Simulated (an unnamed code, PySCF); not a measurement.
Molecule: methyl-bis(methylsulfanyl)borane, C3H9BS2 (charge 0, singlet). SMILES: CSB(C)SC
Structure (B3LYP-D3(BJ)/def2-TZVP (unnamed code) minimum search):
```
B
C 1 1.5821
H 2 1.0916 1 112.52
H 2 1.0917 3 108.28 1 124.93
H 2 1.0946 3 107.07 4 115.07
S 1 1.7966 2 112.96 3 -28.67
S 1 1.7968 2 112.93 3 151.90
C 6 1.8223 1 111.89 2 -177.46
H 8 1.0858 6 111.42 1 -62.08
H 8 1.0859 9 110.48 6 -124.59
H 8 1.0884 9 108.81 10 -119.38
C 7 1.8223 1 111.89 2 176.41
H 12 1.0858 7 111.49 1 -60.54
H 12 1.0859 13 110.48 10 -43.94
H 12 1.0884 13 108.80 14 -119.38
```


Wanted: enthalpy of formation at 298 K (from the atomisation energy, B3LYP-D3(BJ)/def2-TZVP harmonic zero-point and thermal terms from PySCF, and the atoms' enthalpies of formation in the G2/97 table, which holds older values for B and Si; no spin-orbit terms, and no core term in the frozen-core levels), in kcal/mol. Valence correlation only, unless marked. UHF or UKS for open shells. No spin-orbit coupling. Non-relativistic. The coupled-cluster limit lacks core correlation, which all-electron functionals hold. CBS marks a two-point X^-3 extrapolation of the correlation energy; Hartree-Fock from the larger set.

| level | program | enthalpy of formation at 298 K (kcal/mol) |
|---|---|---|
| HF/STO-3G | unnamed code | 18.1 |
| HF/cc-pV(D+d)Z | unnamed code | 314.5 |

Problem. Estimate the value at CCSD(T)/CBS(cc-pV(T+d)Z,cc-pV(Q+d)Z) as computed with the unnamed code.

Solution. -35.7 kcal/mol, so HF/cc-pV(D+d)Z differs from it by 350.2 kcal/mol.
